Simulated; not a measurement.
# Molecular dynamics of C₂O₂

Input file:

```yaml
crystal:
  periodic: [false, false, false]
  atoms:
    - { symbol: O, position_ang: [-0.041171, 0.11721, 2.296317] }
    - { symbol: C, position_ang: [0.464076, -0.427848, 1.435014] }
    - { symbol: C, position_ang: [-0.569927, 0.276244, -1.440962] }
    - { symbol: O, position_ang: [0.147022, 0.034394, -2.290369] }
basis:
  gaussian: { orbitals: "6-31G*" }
hamiltonian:
  xc: b3lyp
  dispersion: d4
md:
  timestep: 2.0
  n_steps: 300
  ensemble: nve
  temperature: 200.0
  initial_velocities: maxwell_boltzmann
  seed: 346962
scf:
  lower_state_search: "off"
```

Launched with:

```bash
$ dft run input.yaml --threads 1 --pin off --max-ram 2048MiB --backend cpu --events-out ev --progress --plain --runs-dir out
```

It starts from a relaxed structure.

Output, in part (step lines, the closing report, with atoms numbered from 0):

```
md step     0: t =     0.00 fs  T =   200.0 K  F+E_penalty+E_count = -6166.69898551 eV  E_kin = 0.051704 eV  conserved = -6166.64728151 eV  (12 SCF iters)
md step     1: t =     2.00 fs  T =   190.2 K  F+E_penalty+E_count = -6166.69590642 eV  E_kin = 0.049178 eV  conserved = -6166.64672819 eV  (19 SCF iters)
md step     2: t =     4.00 fs  T =   183.3 K  F+E_penalty+E_count = -6166.69378844 eV  E_kin = 0.047399 eV  conserved = -6166.64638993 eV  (18 SCF iters)
md step     3: t =     6.00 fs  T =   193.8 K  F+E_penalty+E_count = -6166.69712024 eV  E_kin = 0.050096 eV  conserved = -6166.64702412 eV  (18 SCF iters)
md step     4: t =     8.00 fs  T =   194.7 K  F+E_penalty+E_count = -6166.69754654 eV  E_kin = 0.050346 eV  conserved = -6166.64720085 eV  (18 SCF iters)
md step     5: t =    10.00 fs  T =   179.5 K  F+E_penalty+E_count = -6166.69290637 eV  E_kin = 0.046402 eV  conserved = -6166.64650412 eV  (19 SCF iters)
md step     6: t =    12.00 fs  T =   177.8 K  F+E_penalty+E_count = -6166.69249661 eV  E_kin = 0.045958 eV  conserved = -6166.64653893 eV  (18 SCF iters)
md step     7: t =    14.00 fs  T =   188.0 K  F+E_penalty+E_count = -6166.69583795 eV  E_kin = 0.048606 eV  conserved = -6166.64723167 eV  (18 SCF iters)
[... lines left out ...]
md step   297: t =   594.00 fs  T =   113.0 K  F+E_penalty+E_count = -6166.67636495 eV  E_kin = 0.029211 eV  conserved = -6166.64715407 eV  (20 SCF iters)
md step   298: t =   596.00 fs  T =   102.4 K  F+E_penalty+E_count = -6166.67297138 eV  E_kin = 0.026479 eV  conserved = -6166.64649236 eV  (20 SCF iters)
md step   299: t =   598.00 fs  T =   105.3 K  F+E_penalty+E_count = -6166.67378321 eV  E_kin = 0.027224 eV  conserved = -6166.64655893 eV  (20 SCF iters)
md step   300: t =   600.00 fs  T =   118.6 K  F+E_penalty+E_count = -6166.67786825 eV  E_kin = 0.030649 eV  conserved = -6166.64721918 eV  (19 SCF iters)
Total energy: -6166.67801596 eV, -226.6212371620 hartree
Atom 0 at     0.163203    -0.417939     1.573670 Å, force    -0.073799    -0.080880    -0.269826 eV/Å
Atom 1 at     0.469462    -0.031904     2.597177 Å, force     0.071482     0.091424     0.233743 eV/Å
Atom 2 at     0.058319     0.776109    -1.774224 Å, force    -0.018113    -0.038794     0.017670 eV/Å
Atom 3 at    -0.533042    -0.102972    -2.190006 Å, force     0.020430     0.028249     0.018413 eV/Å
Dipole moment:    -0.008929    -0.015520    -0.008438 e Å
```

The steps, from the saved trajectory:

| time (fs) | T (K) | potential energy less start (eV) | conserved less start (meV/atom) |
| --- | --- | --- | --- |
| 0.0 | 200 | 0.000 | 0.00 |
| 20.0 | 169 | 0.009 | 0.13 |
| 40.0 | 103 | 0.026 | 0.23 |
| 60.0 | 86 | 0.030 | 0.08 |
| 80.0 | 107 | 0.024 | 0.02 |
| 100.0 | 114 | 0.023 | 0.18 |
| 120.0 | 120 | 0.022 | 0.21 |
| 140.0 | 133 | 0.018 | 0.04 |
| 160.0 | 124 | 0.020 | 0.04 |
| 180.0 | 99 | 0.027 | 0.21 |
| 200.0 | 89 | 0.029 | 0.17 |
| 220.0 | 89 | 0.029 | 0.01 |
| 240.0 | 73 | 0.033 | 0.09 |
| 260.0 | 56 | 0.038 | 0.23 |
| 280.0 | 59 | 0.037 | 0.12 |
| 300.0 | 63 | 0.035 | 0.01 |
| 320.0 | 50 | 0.039 | 0.14 |
| 340.0 | 42 | 0.042 | 0.22 |
| 360.0 | 53 | 0.038 | 0.06 |
| 380.0 | 56 | 0.037 | 0.02 |
| 400.0 | 44 | 0.041 | 0.19 |
| 420.0 | 46 | 0.041 | 0.19 |
| 440.0 | 59 | 0.036 | 0.02 |
| 460.0 | 58 | 0.037 | 0.07 |
| 480.0 | 51 | 0.039 | 0.23 |
| 500.0 | 61 | 0.037 | 0.14 |
| 520.0 | 77 | 0.032 | 0.01 |
| 540.0 | 76 | 0.033 | 0.12 |
| 560.0 | 77 | 0.033 | 0.23 |
| 580.0 | 100 | 0.026 | 0.08 |
| 600.0 | 119 | 0.021 | 0.02 |

The run went to its last step. The conserved energy stayed within 0.23 meV per atom of its start (net change 0.016 meV per atom), so the integration is sound. A run of 0.6 ps of so small a system gives no equilibrium averages.

The same pairs are bonded in the first frame and the last. Pairs count as bonded within 1.25 times the sum of covalent radii (0.12 Å more for H–H).

Last frame:

```xyz
4
Properties=species:S:1:pos:R:3
O 0.163 -0.418 1.574
C 0.469 -0.032 2.597
C 0.058 0.776 -1.774
O -0.533 -0.103 -2.190
```

Time of the run: 3.7 min on 1 CPU thread of a shared host.
